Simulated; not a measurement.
Stretching the Na1–Cl2 bond in NaCl (multiplicity 1 held). Energies count from the point at 2.363 Å.


```csv
level,energy at R = 9.452 Å (eV),minus FCI/6-31G,cost
R-HF/6-31G,4.110,0.650,-
U-HF/6-31G,2.899,-0.561,-
R-MP2/6-31G,4.177,0.717,-
U-MP2/6-31G,3.420,-0.040,-
R-SCS-MP2/6-31G,4.173,0.713,-
U-SCS-MP2/6-31G,3.400,-0.060,-
FCI/6-31G,3.460,0.000,×1
```

 Full CI is exact for the correlated electrons in its own basis alone.

The rows run from 2.899 (U-HF/6-31G) to 4.177 eV (R-MP2/6-31G).

Restricted levels (R-, RO-) in cc, def2 and unpolarised 6-31G sets keep to the state of the molecule at rest. U- levels take the lowest unrestricted solution at each point, which mixes spins at long bonds. Full CI gives the lowest state of the spin. Levels need not reach the same state.

Cores are frozen in the correlated methods.

Doubts at one or more of the structures used: a restricted determinant that unrestricted orbitals would lower (R-HF/6-31G, R-MP2/6-31G, R-SCS-MP2/6-31G); a spin-contaminated determinant (U-HF/6-31G, U-MP2/6-31G, U-SCS-MP2/6-31G).

Codes used: the program with Gaussian orbitals. Each number belongs to the level named beside it.

Costs are rough ratios of core time to FCI/6-31G (about 10 s over the structures, on one shared machine); a dash marks a level with no comparable run of its own.
